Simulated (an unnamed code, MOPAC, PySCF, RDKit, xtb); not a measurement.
Pair of molecules: HF (SMILES F) (first 2 atoms) with CH4 (SMILES C); geometry from B3LYP-D3(BJ)/def2-TZVP, rigid monomers moved along the line of their centres of mass till H2···C3 is 2.64 Å.
(charge 0, multiplicity 1):
```json
[
 {"atom": "F", "x (Å)": "-0.3093", "y (Å)": "-0.0240", "z (Å)": "-0.3173"},
 {"atom": "H", "x (Å)": "-0.2490", "y (Å)": "-0.0113", "z (Å)": "0.6076"},
 {"atom": "C", "x (Å)": "-0.0125", "y (Å)": "-0.0331", "z (Å)": "3.2338"},
 {"atom": "H", "x (Å)": "-0.2158", "y (Å)": "0.9832", "z (Å)": "2.8940"},
 {"atom": "H", "x (Å)": "0.0649", "y (Å)": "-0.0265", "z (Å)": "4.3195"},
 {"atom": "H", "x (Å)": "-0.8274", "y (Å)": "-0.6989", "z (Å)": "2.9469"},
 {"atom": "H", "x (Å)": "0.9304", "y (Å)": "-0.3894", "z (Å)": "2.8179"}
]
```

```csv
level,interaction energy (kcal/mol),"minus CCSD(T)/CBS(aug-cc-pVDZ, aug-cc-pVTZ)",cost
UFF,0.46,1.87,-
GFN-FF,-0.12,1.29,-
AM1,-0.81,0.60,-
PM6,-0.68,0.73,-
PM7,-0.91,0.51,-
GFN1-xTB,-0.70,0.71,-
GFN2-xTB,-1.74,-0.33,-
HF/STO-3G (no counterpoise),0.13,1.54,-
HF/3-21G (no counterpoise),-0.91,0.50,-
HF/6-31G*,-0.48,0.94,-
HF/6-31G* (no counterpoise),-0.66,0.75,-
HF/aug-cc-pVDZ,-0.51,0.90,-
HF/aug-cc-pVTZ,-0.59,0.82,-
PBE/def2-TZVPPD,-1.34,0.07,×1
PBE-D3(BJ)/def2-TZVPPD,-1.73,-0.32,×1
PBE-D4/def2-TZVPPD,-1.61,-0.20,×1
BP86/6-31G* (no counterpoise),-0.84,0.58,-
r2SCAN/def2-TZVPPD,-1.50,-0.09,×1
r2SCAN-D3(BJ)/def2-TZVPPD,-1.63,-0.22,×1
B3LYP/6-31G*,-0.89,0.52,-
B3LYP/6-31G* (no counterpoise),-1.19,0.22,-
B3LYP/6-311+G** (no counterpoise),-0.94,0.47,-
B3LYP/def2-TZVPPD,-0.86,0.55,×1
B3LYP-D3(BJ)/def2-TZVPPD,-1.45,-0.04,×1
B3LYP-D4/def2-TZVPPD,-1.25,0.16,×1
PBE0-D3(BJ)/def2-TZVPPD,-1.58,-0.17,×1
PBE0-D4/def2-TZVPPD,-1.49,-0.07,×1
M06-2X/6-31G* (no counterpoise),-1.42,-0.01,-
wB97X-V/def2-TZVPPD,-1.40,0.01,×3
wB97M-V/def2-TZVPPD,-1.35,0.06,×3
MP2/6-31G*,-0.79,0.62,-
MP2/aug-cc-pVDZ,-1.06,0.35,-
MP2/aug-cc-pVTZ,-1.29,0.12,-
SCS-MP2/aug-cc-pVDZ,-0.87,0.54,-
SCS-MP2/aug-cc-pVTZ,-1.08,0.33,-
CCSD/aug-cc-pVDZ,-0.97,0.44,-
CCSD/aug-cc-pVTZ,-1.21,0.20,-
CCSD(T)/aug-cc-pVDZ,-1.07,0.35,×3
CCSD(T)/aug-cc-pVTZ,-1.33,0.08,×40*
"CCSD(T)/CBS(aug-cc-pVDZ, aug-cc-pVTZ)",-1.41,0.00,×50*
```

 The comparison column counts from a level with limits of its own.

The rows run from -1.74 (GFN2-xTB) to 0.46 kcal/mol (UFF). In aug-cc-pVTZ the value moves HF -0.59, MP2 -1.29, CCSD -1.21, CCSD(T) -1.33, a shift of -0.74 from HF to CCSD(T). From aug-cc-pVDZ to aug-cc-pVTZ CCSD(T) changes by -0.27. The dispersion term adds -0.39 in PBE-D3(BJ), -0.27 in PBE-D4, -0.14 in r2SCAN-D3(BJ). The 5 functionals in def2-TZVPPD without D3 or D4 span 0.64, from r2SCAN to B3LYP.

Counterpoise-corrected where a basis set is named; no monomer relaxation. Rows marked so take none. RDKit's UFF carries no charges.

Cores are frozen in the correlated methods. CBS: X⁻³ extrapolation of the correlation energy, Hartree–Fock from the larger set. Rows in 3-21G, 6-311+G**, 6-31G*, STO-3G carry no dispersion term and start afresh at each structure (6-31G* with six Cartesian d functions). MP2/6-31G* freezes PySCF's default core. The state that AM1, PM6, PM7 reach isn't checked; PM7 holds dispersion and hydrogen-bond terms.

The values were computed with the unnamed code (Gaussian basis) for Hartree–Fock, density functionals and correlated methods; MOPAC for AM1, PM6, PM7 (differences of heats of formation); PySCF for 3-21G rows, 6-311+G** rows, 6-31G* rows, STO-3G rows, the dispersion terms; RDKit for the force fields; xtb for the GFN methods.

Costs are rough ratios of core time to PBE/def2-TZVPPD (about 4 s over the structures, on one shared machine); a dash marks a level with no comparable run of its own. A star marks coupled-cluster runs past 200 virtual orbitals, where the program's memory plan changes under this machine's limit, so their costs aren't comparable with smaller runs.

The unnamed code is an electronic-structure program.
